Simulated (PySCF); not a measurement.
Isomers C$_{4}$H$_{5}$F:

A. `C=C=CCF`
B. SMILES FC=C1CC1
C. `InChI=1S/C4H5F/c5-4-2-1-3-4/h1-2,4H,3H2/t4-/m0/s1`

Spectrum 1. 1H NMR (300 MHz, computed): δ 7.38 (m, 1H), 1.31 (m, 2H), 1.28 (m, 2H). 13C{1H} NMR (computed): δ 151.1 (CH, d, J = 326.0 Hz), 105.3 (C, d, J = 13.5 Hz), 6.1 (CH2, d, J = 5.0 Hz), 5.1 (CH2, d, J = 6.6 Hz).

Spectrum 2. 1H NMR (300 MHz, computed): δ 6.63 (ddq, J = 5.4, 3.4, 1.5 Hz, 1H), 6.43 (ddd, J = 3.4, 2.0, 1.1 Hz, 1H), 5.54 (m, 1H), 2.91 (m, 1H), 2.83 (m, 1H). 13C{1H} NMR (computed): δ 149.6 (CH, d, J = 14.9 Hz), 147.4 (CH, d, J = 16.7 Hz), 90.5 (CH, d, J = 269.2 Hz), 42.5 (CH2, d, J = 20.4 Hz).

Spectrum 3. 1H NMR (300 MHz, computed): δ 5.72 (m, 1H), 5.27 (m, 2H), 5.06 (m, 2H). 13C{1H} NMR (computed): δ 221.0 (C), 93.8 (CH), 85.8 (CH2), 79.7 (CH2).

In vacuum, averaged over atoms made equivalent by symmetry, fast rotation or ring inversion, one computed conformer, no relativistic terms. Geometry from GFN2-xTB; B3LYP/pcJ-1 coupling constants (spin–dipole term left out of most H,H and C,H couplings); NMR shieldings at PBE0/pcSseg-1/GIAO; PySCF.

Referencing at the same level of theory: 1H (σref 31.72), 13C (σref 186.93) against TMS. Multiplet labels drop J under 1 Hz and among equivalent protons, and merge close values. Unscaled 3J(H,H) run several per cent high. Splittings of carbon signals by F and P are missing where no couplings were computed. Where no couplings were computed, multiplicities follow the n + 1 count of equivalent neighbours, and m marks all less simple cases (inequivalent or close neighbours, rings, F or P nearby). One-bond C–F couplings are unscaled and too large by tens of Hz. Shifts are as computed. Against solution values, carbons near 30 ppm lie about +3 ppm off and those near 130 ppm about +5 ppm. Of 1211 compounds with measured shifts, 218 miss one by over three times the rms of a fit or turn the order of signals round; such compounds aren't used in these exercises.

Question: Which spectrum belongs to which compound?

Answer: 1–B, 2–C, 3–A.

- Spectrum 1 (B): 4 13C signals; δC 151.1 is an alkene CH; δC 105.3 is a fully substituted alkene carbon.
- Spectrum 2 (C): 4 13C signals; δC 149.6 is an alkene CH; δC 147.4 is an alkene CH.
- Spectrum 3 (A): 4 13C signals; δC 221.0 is a central carbon of an allene; δC 85.8 is an allylic sp3 CH2 bonded to F.

Wall-clock times with 10 atoms in the input: PBE0/pcSseg-1 NMR shielding (3 runs), 6.4 to 16 s each; B3LYP/pcJ-1 indirect spin-spin coupling (2 runs), 16 to 26 s each. They ran on one thread of Arm Neoverse N1 or Arm Neoverse V1 (where recorded). Each time covers all that its run computed. Some hosts were shared with other jobs.
